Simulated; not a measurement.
**CH₂ClFO₂: geometry optimisation**

Aim: relax CH₂ClFO₂ at this level.

The runs use an electronic-structure code; RKS B3LYP-D4/def2-SVPD.

### Step 1. The starting structure

SMILES `OC(O)(F)Cl`, 7 atoms, charge 0, spin multiplicity 1.

Atoms are counted from 1 here; the program's logs count them from 0.

Bond lengths: O1–C2 1.372 Å, O1–H6 0.976 Å, C2–O3 1.372 Å, C2–F4 1.365 Å, C2–Cl5 1.824 Å, O3–H7 0.978 Å. Angles: C2–O1–H6 108.5°, O1–C2–O3 114.8°, O1–C2–F4 105.3°, O1–C2–Cl5 111.9°, O3–C2–F4 111.0°, O3–C2–Cl5 105.7°, F4–C2–Cl5 107.9°, C2–O3–H7 107.4°.

Coordinates:

```
O    -1.02541    0.07066    0.64384
C    -0.05328   -0.10730   -0.30805
O     1.23109   -0.11579    0.17524
F    -0.35601   -1.29174   -0.91581
Cl   -0.09472    1.20143   -1.57747
H    -0.90919    0.95341    1.04288
H     1.26882   -0.77858    0.89357
```

### Step 2. Relaxation

Input file input.yaml:

```yaml
crystal:
  periodic: [false, false, false]
  atoms:
    - { symbol: O, position_ang: [-1.025409, 0.070661, 0.643843] }
    - { symbol: C, position_ang: [-0.053284, -0.107297, -0.308052] }
    - { symbol: O, position_ang: [1.231087, -0.115791, 0.17524] }
    - { symbol: F, position_ang: [-0.356012, -1.291737, -0.915811] }
    - { symbol: Cl, position_ang: [-0.094719, 1.20143, -1.577472] }
    - { symbol: H, position_ang: [-0.909188, 0.953411, 1.042881] }
    - { symbol: H, position_ang: [1.268824, -0.778577, 0.893572] }
basis:
  gaussian: { orbitals: def2-SVPD }
hamiltonian:
  xc: { name: B3LYP }
  dispersion: d4
output:
  forces: true
relax:
  f_tol: 0.003
  max_steps: 120
```

The run is started by

```
> dft run input.yaml --threads 1 --pin off --max-ram 2560MiB --backend cpu --events-out ev --progress --plain --runs-dir out
```

What it wrote:

```text
Warning: RAYON_NUM_THREADS=1 ignored (pool sized by the plan → 1); use --threads N
The last accepted step is kept in <dir> (removed where the run ends without a failure and the disk answers)
Engine: dft, aarch64-unknown-linux-gnu
Functional definition: B3LYP
  parameter a0 = 0.2
  parameter ax = 0.72
  parameter ac = 0.81
  exchange = (1 - a0 - ax)*slater_x + ax*b88_x + a0*exact_x
  correlation = (1 - ac)*vwn_rpa_c + ac*lyp_c
1128 factors; their error is unknown
mean field evaluation 1: about -20387.9965 eV, gradient 6.3e1 eV
mean field evaluation 2: about -20378.7490 eV, gradient 9.7e1 eV
mean field evaluation 4: about -20394.4240 eV, gradient 2.8e0 eV
mean field evaluation 8: about -20394.4320 eV, gradient 3.5e-2 eV
mean field evaluation 16: about -20394.4935 eV, gradient 7.3e-5 eV
mean field -20394.49348216 eV, -749.4838115852 hartree, gradient 7.3e-5 eV, S^2 0.000000; 0 other end points of the search recorded, 0 dependent functions left out
the calculation of the forces begins
reference -20394.49373410 eV, -749.4838208438 hartree; 25, 25 occupied and 107, 107 virtual orbitals, 1128 factors
relax step   1: F+E_penalty+E_count = -20394.70414717 eV  Δ(F+E_penalty+E_count) = +0.000e0 eV  max|allowed force component| = 4.306e-1 eV/Å  Δτ_max = 0.0000 Å  (27 SCF iters, accepted)
these checks for a lower state are left out or cut short: starts, cluster_reference, orbital_swaps, neighbouring_geometries, increment
1128 factors; their error is unknown
mean field -20394.50234680 eV, -749.4841373547 hartree, gradient 6.6e-6 eV, S^2 0.000000; 0 other end points of the search recorded, 0 dependent functions left out
the calculation of the forces begins
reference -20394.50259830 eV, -749.4841465972 hartree; 25, 25 occupied and 107, 107 virtual orbitals, 1128 factors
relax step   2: F+E_penalty+E_count = -20394.71324021 eV  Δ(F+E_penalty+E_count) = -9.093e-3 eV  max|allowed force component| = 1.762e-1 eV/Å  Δτ_max = 0.0084 Å  (32 SCF iters, accepted)
these checks for a lower state are left out or cut short: starts, cluster_reference, orbital_swaps, neighbouring_geometries, increment
1128 factors; their error is unknown
mean field -20394.50392513 eV, -749.4841953572 hartree, gradient 6.5e-6 eV, S^2 0.000000; 0 other end points of the search recorded, 0 dependent functions left out
the calculation of the forces begins
reference -20394.50417634 eV, -749.4842045890 hartree; 25, 25 occupied and 107, 107 virtual orbitals, 1128 factors
relax step   3: F+E_penalty+E_count = -20394.71501151 eV  Δ(F+E_penalty+E_count) = -1.771e-3 eV  max|allowed force component| = 2.454e-2 eV/Å  Δτ_max = 0.0049 Å  (32 SCF iters, accepted)
these checks for a lower state are left out or cut short: starts, cluster_reference, orbital_swaps, neighbouring_geometries, increment
1128 factors; their error is unknown
mean field evaluation 32: about -20394.4485 eV, gradient 2.9e-1 eV
mean field -20394.50404637 eV, -749.4841998126 hartree, gradient 6.5e-6 eV, S^2 0.000000; 0 other end points of the search recorded, 0 dependent functions left out
the calculation of the forces begins
reference -20394.50429759 eV, -749.4842090448 hartree; 25, 25 occupied and 107, 107 virtual orbitals, 1128 factors
relax step   4: F+E_penalty+E_count = -20394.71510408 eV  Δ(F+E_penalty+E_count) = -9.257e-5 eV  max|allowed force component| = 9.311e-3 eV/Å  Δτ_max = 0.0026 Å  (33 SCF iters, accepted)
these checks for a lower state are left out or cut short: starts, cluster_reference, orbital_swaps, neighbouring_geometries, increment
1128 factors; their error is unknown
mean field -20394.50409682 eV, -749.4842016666 hartree, gradient 6.5e-6 eV, S^2 0.000000; 0 other end points of the search recorded, 0 dependent functions left out
the calculation of the forces begins
reference -20394.50434803 eV, -749.4842108987 hartree; 25, 25 occupied and 107, 107 virtual orbitals, 1128 factors
relax step   5: F+E_penalty+E_count = -20394.71514082 eV  Δ(F+E_penalty+E_count) = -3.674e-5 eV  max|allowed force component| = 1.932e-2 eV/Å  Δτ_max = 0.0035 Å  (31 SCF iters, accepted)
these checks for a lower state are left out or cut short: starts, cluster_reference, orbital_swaps, neighbouring_geometries, increment
1128 factors; their error is unknown
mean field -20394.50413956 eV, -749.4842032372 hartree, gradient 6.4e-6 eV, S^2 0.000000; 0 other end points of the search recorded, 0 dependent functions left out
the calculation of the forces begins
reference -20394.50439079 eV, -749.4842124698 hartree; 25, 25 occupied and 107, 107 virtual orbitals, 1128 factors
relax step   6: F+E_penalty+E_count = -20394.71516869 eV  Δ(F+E_penalty+E_count) = -2.787e-5 eV  max|allowed force component| = 8.989e-3 eV/Å  Δτ_max = 0.0040 Å  (32 SCF iters, accepted)
these checks for a lower state are left out or cut short: starts, cluster_reference, orbital_swaps, neighbouring_geometries, increment
1128 factors; their error is unknown
mean field -20394.50414832 eV, -749.4842035593 hartree, gradient 6.4e-6 eV, S^2 0.000000; 0 other end points of the search recorded, 0 dependent functions left out
the calculation of the forces begins
reference -20394.50439955 eV, -749.4842127919 hartree; 25, 25 occupied and 107, 107 virtual orbitals, 1128 factors
relax step   7: F+E_penalty+E_count = -20394.71517336 eV  Δ(F+E_penalty+E_count) = -4.667e-6 eV  max|allowed force component| = 4.623e-3 eV/Å  Δτ_max = 0.0017 Å  (33 SCF iters, accepted)
these checks for a lower state are left out or cut short: starts, cluster_reference, orbital_swaps, neighbouring_geometries, increment
1128 factors; their error is unknown
mean field evaluation 64: about -20394.5041 eV, gradient 6.4e-6 eV
mean field -20394.50414505 eV, -749.4842034391 hartree, gradient 6.4e-6 eV, S^2 0.000000; 0 other end points of the search recorded, 0 dependent functions left out
the calculation of the forces begins
reference -20394.50439627 eV, -749.4842126715 hartree; 25, 25 occupied and 107, 107 virtual orbitals, 1128 factors
relax step   8: F+E_penalty+E_count = -20394.71517603 eV  Δ(F+E_penalty+E_count) = -2.672e-6 eV  max|allowed force component| = 1.069e-3 eV/Å  Δτ_max = 0.0011 Å  (23 SCF iters, accepted)
1128 factors; their error is unknown
mean field -20394.50414505 eV, -749.4842034391 hartree, gradient 6.5e-6 eV, S^2 0.000000; 1 other end points of the search recorded, 0 dependent functions left out
the calculation of the forces begins
reference -20394.50439627 eV, -749.4842126715 hartree; 25, 25 occupied and 107, 107 virtual orbitals, 1128 factors
Total energy: -20394.71542726 eV, -749.4919679170 hartree
Atom 0 at    -1.022296     0.079181     0.636128 Å, force     0.000002     0.001069     0.000506 eV/Å
Atom 1 at    -0.053683    -0.103564    -0.308030 Å, force    -0.000277     0.000106     0.001052 eV/Å
Atom 2 at     1.219073    -0.112994     0.183930 Å, force     0.000050    -0.000259     0.000171 eV/Å
Atom 3 at    -0.348248    -1.283448    -0.904737 Å, force     0.000194    -0.000058    -0.000491 eV/Å
Atom 4 at    -0.094111     1.192570    -1.579201 Å, force    -0.000174     0.000132    -0.000448 eV/Å
Atom 5 at    -0.911704     0.947328     1.047219 Å, force    -0.000140    -0.000838    -0.000690 eV/Å
Atom 6 at     1.272268    -0.786973     0.878893 Å, force     0.000345    -0.000153    -0.000099 eV/Å
Dipole moment:     0.088126     0.081296     0.533114 e Å
```

Wall time 44 s (1 thread of Arm Neoverse V2, shared host); peak memory 0.29 GiB.

The steps of the relaxation:

| step | energy from step 1 (eV) | largest force component (eV/Å) |
| --- | --- | --- |
| 1 | 0.0000 | 0.4306 |
| 2 | -0.0091 | 0.1762 |
| 3 | -0.0109 | 0.0245 |
| 4 | -0.0110 | 0.0093 |
| 5 | -0.0110 | 0.0193 |
| 6 | -0.0110 | 0.0090 |
| 7 | -0.0110 | 0.0046 |
| 8 | -0.0110 | 0.0011 |

Bonds that changed most:

| bond | before (Å) | after (Å) | change (Å) |
| --- | --- | --- | --- |
| C2–F4 | 1.365 | 1.355 | -0.011 |
| O1–H6 | 0.976 | 0.967 | -0.009 |
| O3–H7 | 0.978 | 0.970 | -0.009 |
| C2–Cl5 | 1.824 | 1.816 | -0.008 |
| C2–O3 | 1.372 | 1.365 | -0.008 |
| O1–C2 | 1.372 | 1.365 | -0.007 |

### Step 3. Summary of results

| quantity | value |
| --- | --- |
| energy gained | 0.0110 eV |
| root mean square move | 0.012 Å |
| dipole moment | 2.62 D |

In words: Bond lengths: O1–C2 1.365 Å, O1–H6 0.967 Å, C2–O3 1.365 Å, C2–F4 1.355 Å, C2–Cl5 1.816 Å, O3–H7 0.970 Å. Angles: C2–O1–H6 109.5°, O1–C2–O3 114.4°, O1–C2–F4 105.5°, O1–C2–Cl5 111.9°, O3–C2–F4 110.8°, O3–C2–Cl5 106.1°, F4–C2–Cl5 108.0°, C2–O3–H7 108.3°. No frequencies were computed here.
